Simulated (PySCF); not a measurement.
A species of formula C4H4O2 has this rotational fingerprint, computed with PySCF 2.14.0, PBE0-D3(BJ)/def2-SVP geometry optimisation, gas phase:

| Quantity | Value |
| --- | --- |
| Rotational constants | A = 6357, B = 5427, C = 2928 MHz |
| Dipole components | \|μa\| = 0.00 D, \|μb\| = 0.00 D, \|μc\| = 0.00 D |
| Inertial defect | 0.00 u·Å² |
| κ | 0.46 |

Question: Which candidate fits, each taken in the one conformer that was computed?
A. `[O:1]=[C:2]([OH:3])[C:4]1=[CH:5][CH2:6]1` with O1–C2–O3–H 0°, O1–C2–C4–C5 176°
B. `[O:1]=[CH:2][O:3][C:4]1=[CH:5][CH2:6]1` with O1–C2–O3–C4 0°, C2–O3–C4–C5 0°
C. `C1=COC=CO1`
D. `[CH2:1]=[C:2]=[CH:3][C:4](=[O:5])[OH:6]` with C2–C3–C4–O5 -1°, C3–C4–O6–H 180°
E. 2(3H)-furanone, `O=C1CC=CO1`

Answer: C. It is C1=COC=CO1, an asymmetric top, point group D2h. The candidates at the same level (rigid rotor, commonest isotopes):

```
      SMILES  A (MHz)  B (MHz)  C (MHz)  μa (D)  μb (D)  μc (D)  Δ (u·Å²)  point group                        rotor
  C1=COC=CO1     6357     5427     2928    0.00    0.00    0.00      0.00          D2h               asymmetric top
 C=C=CC(=O)O    10528     2144     1804    0.62    1.26    0.00     -3.57           Cs  near-prolate asymmetric top
  O=C1CC=CO1     8373     3907     2709    3.44    1.44    0.00     -3.15           Cs               asymmetric top
O=C(O)C1=CC1     8133     2814     2121    0.63    1.98    0.02     -3.44            –               asymmetric top
  O=COC1=CC1    10586     2666     2161    0.01    1.00    0.00     -3.42           Cs               asymmetric top
```

`O=C(O)C1=CC1` has B 48 % too low; `C=C=CC(=O)O` has A 66 % too high; `O=C1CC=CO1` has A 32 % too high; `O=COC1=CC1` has A 67 % too high. No structure here is proved a minimum.

Cost: 5 timed runs behind this (PBE0-D3(BJ)/def2-SVP geometry optimisation; inputs of 10 atoms) took 16 to 34 s of wall time each (median 23 s), on one thread of Arm Neoverse V1 (where recorded). Some hosts were shared with other jobs, which can slow a run.
